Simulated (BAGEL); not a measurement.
# FCI/STO-3G (density fitting with qzvpp-jkfit) run of CS (carbon monosulfide)

What is the vertical ionisation energy of CS (carbon monosulfide) at FCI/STO-3G (density fitting with qzvpp-jkfit)? 

The results are computed with BAGEL 1.2.2.

3 further runs of the same task are left out: 1 that didn't finish, 2 set aside as unsound or not needed.

### 1 The system as given

The species is CS (2 atoms), meant as a singlet with charge 0. SMILES: `[C-]#[S+]`. Geometry: the measured bond length.

Bond lengths: C1–S2 1.535 Å.

### 2 A single-point energy at FCI/STO-3G (density fitting with qzvpp-jkfit)

File job.json:

```json
{ "bagel" : [

{
  "title" : "molecule",
  "basis" : "sto-3g",
  "df_basis" : "qzvpp-jkfit",
  "angstrom" : "true",
  "geometry" : [
    { "atom" : "C", "xyz" : [    0.000000,    0.000000,    0.000000 ] },
    { "atom" : "S", "xyz" : [    0.000000,    0.000000,    1.534941 ] }
  ]
},
{ "title" : "hf" },
{ "title" : "fci", "nstate" : 1, "ncore" : 6 }

]}
```

Started as:

```bash
$ BAGEL_NUM_THREADS=1 BAGEL job.json > job.out
```

Standard output:

```text
* using 1 threads per process

  ===============================================================
  ===============================================================

  *** Geometry ***

  { "atom" : "C", "xyz" : [      0.000000,      0.000000,      0.000000 ] },
  { "atom" : "S", "xyz" : [      0.000000,      0.000000,      2.900618 ] },

  Number of auxiliary basis functions:      203

  Since a DF basis is specified, we compute 2- and 3-index integrals:
    o Being stored without compression. Storage requirement is 0.000 GB

  Number of basis functions:       14
  Number of electrons      :       22

    * METHOD: MOLECULE                             0.02

  *** RHF ***

  === Nuclear Repulsion ===
    33.0963940792

      * DIIS with orbital gradients will be used.

  === RHF iteration (sto-3g) ===
      0       -430.45713926          0.01577806           0.00
      1       -430.45821130          0.01665233           0.00
      2       -430.47136353          0.00102616           0.00
      3       -430.47158445          0.00032467           0.00
      4       -430.47160656          0.00002212           0.00
      5       -430.47160667          0.00000458           0.00
      6       -430.47160667          0.00000007           0.00
      7       -430.47160667          0.00000001           0.00
    * SCF iteration converged.

    * Permanent dipole moment:
           (   -0.000000,    -0.000000,    -0.366950) a.u.

    * METHOD: HF                                   0.03

  ---------------------------
        FCI calculation
  ---------------------------

  Performs exactly the same way as Knowles & Handy 1984 CPL

  o alpha-beta strings
      length:           112
  o size of the space
      determinant space:  3136
      spin-adapted space: 1176

  o single displacement lists (alpha)
      length:          1120
  o single displacement lists (beta)
      length:          1120

     guess   0:   closed 11111...             open ........

  === FCI iteration ===

      0  0      -430.47160667     7.81e-03      0.00
      1  0      -430.57743368     4.15e-03      0.00
      2  0      -430.59874757     1.86e-03      0.00
      3  0      -430.60416106     6.81e-04      0.00
      4  0      -430.60482340     2.76e-04      0.00
      5  0      -430.60491426     1.19e-04      0.00
      6  0      -430.60493057     4.39e-05      0.00
      7  0      -430.60493340     1.81e-05      0.00
      8  0      -430.60493379     6.28e-06      0.00
      9  0      -430.60493385     1.90e-06      0.00
     10  0      -430.60493386     6.21e-07      0.00
     11  0      -430.60493386     2.51e-07      0.00
     12  0      -430.60493386     8.83e-08      0.00
     13  0      -430.60493386     3.08e-08      0.00
     14  0      -430.60493386     1.03e-08      0.00
     15  0      -430.60493386     3.65e-09      0.00
     16  0      -430.60493386     9.82e-10      0.00
     17  0      -430.60493386     2.98e-10      0.00
     18  0 *    -430.60493386     7.81e-11      0.00

     * ci vector, state   0, <S^2> = 0.0000
       22222...     0.9422498439
       222.2.2.    -0.1234609470
       22.222..    -0.1234609470
       22ab2ba.     0.0840263996
       22ba2ab.     0.0840263996
       22aa2bb.    -0.0558308765
       22bb2aa.    -0.0558308765
       2.222.2.    -0.0529823148
       2.2222..    -0.0529823148
       2222..2.    -0.0524201002
       2222.2..    -0.0524201002

    * METHOD: FCI                                  0.02

  ===============================================================
```

Run time: 0.22 s. Hardware: 1 thread of Arm Neoverse V2, shared host.

### 3 The doublet cation, same level

File fci.json:

```json
{ "bagel" : [

{
  "title" : "molecule",
  "basis" : "sto-3g",
  "df_basis" : "qzvpp-jkfit",
  "angstrom" : "true",
  "geometry" : [
    { "atom" : "C", "xyz" : [       0.000000,       0.000000,       0.000000 ] },
    { "atom" : "S", "xyz" : [       0.000000,       0.000000,       1.534941 ] }
  ]
},

{
  "title" : "hf",
  "charge" : 2
},

{
  "title" : "fci",
  "nstate" : 1,
  "charge" : 1,
  "ncore" : 6,
  "nspin" : 1
}

]}
```

Started as:

```bash
$ BAGEL_NUM_THREADS=1 BAGEL fci.json > fci.out
```

Standard output:

```text
* using 1 threads per process

  ===============================================================
  ===============================================================

  *** Geometry ***

  { "atom" : "C", "xyz" : [      0.000000,      0.000000,      0.000000 ] },
  { "atom" : "S", "xyz" : [      0.000000,      0.000000,      2.900618 ] },

  Number of auxiliary basis functions:      203

  Since a DF basis is specified, we compute 2- and 3-index integrals:
    o Being stored without compression. Storage requirement is 0.000 GB

  Number of basis functions:       14
  Number of electrons      :       22

    * METHOD: MOLECULE                             0.02

  *** RHF ***

  === Nuclear Repulsion ===
    33.0963940792

      * DIIS with orbital gradients will be used.

  === RHF iteration (sto-3g) ===
      0       -429.20990553          0.05362529           0.00
      1       -428.98481890          0.09745354           0.00
      2       -429.36114702          0.00481666           0.00
      3       -429.36514239          0.00259674           0.00
      4       -429.36706889          0.00065314           0.00
      5       -429.36714545          0.00024605           0.00
      6       -429.36715530          0.00003898           0.00
      7       -429.36715548          0.00000228           0.00
      8       -429.36715548          0.00000011           0.00
      9       -429.36715548          0.00000002           0.00
     10       -429.36715548          0.00000000           0.00
    * SCF iteration converged.

    * Permanent dipole moment:
           (    0.000000,    -0.000000,     1.291095) a.u.

    * METHOD: HF                                   0.03

  ---------------------------
        FCI calculation
  ---------------------------

  Performs exactly the same way as Knowles & Handy 1984 CPL

  o alpha-beta strings
      length:           126
  o size of the space
      determinant space:  3920
      spin-adapted space: 2352

  o single displacement lists (alpha)
      length:          1120
  o single displacement lists (beta)
      length:          1400

     guess   0:   closed 1111....             open ....1...

  === FCI iteration ===

      0  0      -430.12653081     8.75e-03      0.00
      1  0      -430.26797071     5.10e-03      0.00
      2  0      -430.32149078     2.62e-03      0.00
      3  0      -430.33363913     1.67e-03      0.00
      4  0      -430.33824906     9.41e-04      0.00
      5  0      -430.34057354     6.03e-04      0.00
      6  0      -430.34126342     2.76e-04      0.00
      7  0      -430.34139952     1.31e-04      0.00
      8  0      -430.34143547     7.34e-05      0.00
      9  0      -430.34144565     4.19e-05      0.00
     10  0      -430.34144842     1.95e-05      0.00
     11  0      -430.34144908     7.92e-06      0.00
     12  0      -430.34144918     3.28e-06      0.00
     13  0      -430.34144920     1.20e-06      0.00
     14  0      -430.34144920     3.99e-07      0.00
     15  0      -430.34144920     1.45e-07      0.00
     16  0      -430.34144920     6.40e-08      0.00
     17  0      -430.34144920     2.63e-08      0.00
     18  0      -430.34144920     9.95e-09      0.00
     19  0      -430.34144920     4.26e-09      0.00
    ** throwing out 1 trial vectors **
     20  0      -430.34144920     1.51e-09      0.00
    ** throwing out 1 trial vectors **
     21  0      -430.34144920     5.29e-10      0.00
    ** throwing out 1 trial vectors **
     22  0      -430.34144920     2.21e-10      0.00
    ** throwing out 1 trial vectors **
     23  0 *    -430.34144920     9.02e-11      0.00

     * ci vector, state   0, <S^2> = 0.7500
       2222a...    -0.8840854205
       22.2a2..    -0.1448989510
       222.a.2.    -0.1448989510
       2a222...    -0.1361519297
       22a2ab..     0.1098174674
       222aa.b.     0.1098174674
       222ab.a.     0.1092481854
       22a2ba..     0.1092481854
       22baaab.    -0.0757965979
       22ababa.    -0.0757965979
       a2222...     0.0659120544
       2b22a..a    -0.0644654843
       2a2b2.a.     0.0591029889
       2ab22a..     0.0591029889
       2b2a2.a.     0.0520341681
       2ba22a..     0.0520341681
       2222...a    -0.0515572783

    * METHOD: FCI                                  0.03

  ===============================================================
```

It took 0.24 s on 1 thread of Arm Neoverse V2, shared host.

### 4 Summary of results

At FCI/STO-3G (density fitting with qzvpp-jkfit), 6 core orbitals frozen:

| quantity | value |
| --- | --- |
| singlet CS: total energy | -430.60493 Eh |
| doublet cation: total energy | -430.34145 Eh |
| vertical ionisation energy (to the doublet cation) | 7.170 eV |

**Reading.** Removing an electron at fixed nuclei costs 7.17 eV (165 kcal/mol). In a minimal basis such a difference can be off by several eV, whatever the method.
